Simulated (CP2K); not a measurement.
# C4H9F (SMILES CCCCF): GFN2-xTB

Aim: the energy change on altering one bond length of C4H9F at GFN2-xTB, from 2 runs. 

Program for the calculation: CP2K 2026.2.

3 further runs of the same task are left out: 1 that didn't finish, 2 set aside as unsound or not needed.

### Step 1. The system as given

The species is C4H9F (14 atoms), meant as a singlet with charge 0. As SMILES, `CCCCF`. The shape is that of a GFN2-xTB optimisation. This is one conformer, not always the lowest.

Bond lengths: C1–C2 1.525 Å, C2–C3 1.528 Å, C3–C4 1.522 Å, C4–F5 1.376 Å, C1–H6 1.088 Å, C1–H7 1.088 Å, C1–H8 1.087 Å, C2–H9 1.092 Å, C2–H10 1.092 Å, C3–H11 1.092 Å, C3–H12 1.092 Å, C4–H13 1.094 Å, C4–H14 1.096 Å. Some angles: C1–C2–C3 113.2°, C2–C3–C4 112.6°, C3–C4–F5 110.0°, C1–C2–H9 108.9°, C1–C2–H10 109.5°, C3–C2–H9 108.2°, C3–C2–H10 109.4°, C2–C1–H6 110.2°, C2–C1–H7 110.5°, C2–C1–H8 111.2°.

### Step 2. The energy at GFN2-xTB

calc.inp reads:

```
&GLOBAL
  PROJECT_NAME calc
  RUN_TYPE ENERGY
  PRINT_LEVEL MEDIUM
&END GLOBAL
&FORCE_EVAL
  METHOD QUICKSTEP
  &DFT
    ! Quickstep
    &QS
      METHOD XTB
      EPS_DEFAULT 1.0E-10
      &XTB
        GFN_TYPE TBLITE
        &TBLITE
          METHOD GFN2
        &END TBLITE
        CHECK_ATOMIC_CHARGES F
      &END XTB
    &END QS
    &POISSON
      PERIODIC NONE
      POISSON_SOLVER ANALYTIC
    &END POISSON
    &SCF
      SCF_GUESS ATOMIC
      EPS_SCF 1.0E-07
      MAX_SCF 150
      ADDED_MOS 4
      &DIAGONALIZATION
        ALGORITHM STANDARD
      &END DIAGONALIZATION
      &MIXING
        METHOD DIRECT_P_MIXING
        ALPHA 0.4
      &END MIXING
    &END SCF
    ! extra output
    &PRINT
      &MOMENTS
        PERIODIC F
        REFERENCE COM
        MAX_MOMENT 1
      &END MOMENTS
      &MO ON
        ENERGIES T
        OCCUPATION_NUMBERS T
        NDIGITS 6
        &EACH
          QS_SCF 0
        &END EACH
        ADD_LAST NUMERIC
      &END MO
      &HIRSHFELD OFF
      &END HIRSHFELD
    &END PRINT
  &END DFT
  &SUBSYS
    &CELL
      ABC 13.7 13 13.8
      PERIODIC NONE
    &END CELL
    &COORD
      C      5.536305     5.775450     6.524780
      C      6.994085     5.908710     6.098780
      C      7.704905     7.093140     6.751500
      C      7.871075     6.918350     8.254220
      F      8.634215     7.943160     8.765970
      H      5.049755     4.987360     5.954830
      H      5.000875     6.705240     6.346570
      H      5.456235     5.527130     7.579800
      H      7.034565     6.041200     5.015790
      H      7.529885     4.987630     6.339060
      H      7.148385     8.012640     6.559790
      H      8.699125     7.206720     6.313350
      H      6.914765     6.953980     8.784210
      H      8.397875     5.988000     8.493230
    &END COORD
  &END SUBSYS
&END FORCE_EVAL
```

Command:

```console
$ OMP_NUM_THREADS=1 cp2k.psmp -i calc.inp > calc.out 2>&1
```

What it wrote:

```text
CP2K| version string:                                       CP2K version 2026.2
[...]
 GLOBAL| Method name                                                        CP2K
[...]
 GLOBAL| Run type                                                         ENERGY
[...]
                             - Atoms:                                         14
[...]
                             - Spherical basis functions:                     29
[...]
 Number of electrons:                                                         32
[...]
  *** SCF run converged in    12 steps ***
[...]
  Fermi energy:                                                -0.00255623342882
[...]
 TB_DIPOLE| Moment [Debye]         -1.24442795      -1.45958483      -1.22332217
 TB_DIPOLE| Derivative [a.u.]       0.00000000       0.00000000       0.00000000
[...]
 ENERGY| Total FORCE_EVAL ( QS ) energy [hartree]            -17.888319895554005
[...]
```

It took 1 s on 1 thread of Intel Xeon Platinum 8488C (Sapphire Rapids), shared host; peak memory 0.19 GiB.

### Step 3. The distorted shape

qs.inp reads:

```
&GLOBAL
    PROJECT_NAME qs
    RUN_TYPE ENERGY
    PRINT_LEVEL MEDIUM
&END
&FORCE_EVAL
    METHOD QUICKSTEP
    &DFT
        # Quickstep
        &QS
            METHOD XTB
            EPS_DEFAULT 1.0E-10
            &XTB
                GFN_TYPE TBLITE
                &TBLITE
                    METHOD GFN2
                &END
                CHECK_ATOMIC_CHARGES F
            &END
        &END
        &POISSON
            PERIODIC NONE
            POISSON_SOLVER ANALYTIC
        &END
        &SCF
            SCF_GUESS ATOMIC
            EPS_SCF 1.0E-07
            MAX_SCF 150
            ADDED_MOS 4
            &DIAGONALIZATION
                ALGORITHM STANDARD
            &END
            &MIXING
                METHOD DIRECT_P_MIXING
                ALPHA 0.4
            &END
        &END
        &PRINT
            &MOMENTS
                PERIODIC F
                REFERENCE COM
                MAX_MOMENT 1
            &END
            &MO ON
                ENERGIES T
                OCCUPATION_NUMBERS T
                NDIGITS 6
                &EACH
                    QS_SCF 0
                &END
                ADD_LAST NUMERIC
            &END
            &HIRSHFELD OFF
            &END
        &END
    &END
    # structure
    &SUBSYS
        &CELL
            ABC 13.9 13 13.8
            PERIODIC NONE
        &END
        &COORD
            C      5.536877     5.775450     6.524780
            C      6.994657     5.908710     6.098780
            C      7.705477     7.093140     6.751500
            C      7.871647     6.918350     8.254220
            F      8.634787     7.943160     8.765970
            H      5.050327     4.987360     5.954830
            H      5.001447     6.705240     6.346570
            H      5.456807     5.527130     7.579800
            H      7.035137     6.041200     5.015790
            H      7.530457     4.987630     6.339060
            H      7.148957     8.012640     6.559790
            H      8.898553     7.229437     6.225715
            H      6.915337     6.953980     8.784210
            H      8.398447     5.988000     8.493230
        &END
    &END
&END
```

Command:

```console
$ OMP_NUM_THREADS=1 cp2k.psmp -i qs.inp > qs.out 2>&1
```

What it wrote:

```text
CP2K| version string:                                       CP2K version 2026.2
[...]
 GLOBAL| Method name                                                        CP2K
[...]
 GLOBAL| Run type                                                         ENERGY
[...]
                             - Atoms:                                         14
[...]
                             - Spherical basis functions:                     29
[...]
 Number of electrons:                                                         32
[...]
  *** SCF run converged in    13 steps ***
[...]
  Fermi energy:                                                -0.10170712531800
[...]
 TB_DIPOLE| Moment [Debye]         -1.45065849      -1.50862271      -1.13219302
 TB_DIPOLE| Derivative [a.u.]       0.00000000       0.00000000       0.00000000
[...]
 ENERGY| Total FORCE_EVAL ( QS ) energy [hartree]            -17.870447408281368
[...]
```

Run time: 0.93 s. Hardware: 1 thread of Intel Xeon Platinum 8488C (Sapphire Rapids), shared host; peak memory 0.19 GiB.

### Step 4. Summary of results

Level: GFN2-xTB.

| quantity | value |
| --- | --- |
| first shape: total energy | -17.88832 Eh |
| first shape: dipole moment (from atomic charges alone) | 2.27 D |
| first shape: HOMO energy | -11.80 eV |
| first shape: LUMO energy | 0.81 eV |
| first shape: HOMO–LUMO gap | 12.60 eV |
| distorted shape: total energy | -17.87045 Eh |
| distorted shape: dipole moment (from atomic charges alone) | 2.38 D |
| distorted shape: HOMO energy | -11.75 eV |
| distorted shape: LUMO energy | -1.89 eV |
| distorted shape: HOMO–LUMO gap | 9.86 eV |
| energy change with the C3–H12 bond stretched from 1.092 to 1.311 Å | 0.486 eV |

**Reading.** With the C3–H12 bond stretched from 1.092 to 1.311 Å the energy rises by 0.49 eV (46.9 kJ/mol). The dipole (first shape) comes from point charges on the atoms alone, without atomic dipoles, so it is partial. The dipole (distorted shape) comes from point charges on the atoms alone, without atomic dipoles, so it is partial.
